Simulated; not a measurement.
`O1[SiH2]P1`. The species carries charge 0 and has multiplicity 1.

```xyz
6

O     0.038   -1.181    0.469
Si   -0.477    0.077   -0.501
P     0.364    0.191    1.478
H    -1.936    0.143   -0.734
H     0.320    0.290   -1.728
H     1.691    0.480    1.016
```

(1) What are the harmonic wavenumbers in cm⁻¹ at PBE0-D4/def2-TZVP (finite differences of forces, unscaled)? (Estimate.)

(2) Is this a minimum?

(3) Give the ideal-gas thermochemistry at 298.15 K and 1 bar (rigid rotor, harmonic oscillator; point group C1, symmetry number 1).

(4) Rotational constants (cm⁻¹)?

## Answers

(1) The calculation gave: 462, 514, 554, 633, 698, 761, 871, 928, 969, 2251, 2272, 2310.

(2) Yes, all 12 modes are real.

(3) Zero-point energy 79.1 kJ/mol; H(298) − E = 92.0 kJ/mol; entropy 276.6 J/(mol·K), of which translation 163.2, rotation 99.7, vibration 13.6; G(298) − E = 9.6 kJ/mol.

(4) 0.6129, 0.2056, 0.1695.

Wall times of runs on this molecule (6 atoms): PBE0-D4/def2-TZVP relaxation, 13 s; PBE0-D4/def2-TZVP vibrational analysis, 44 s. They ran on 2 threads of Arm Neoverse V1. The hosts were shared, and the program was a development build.
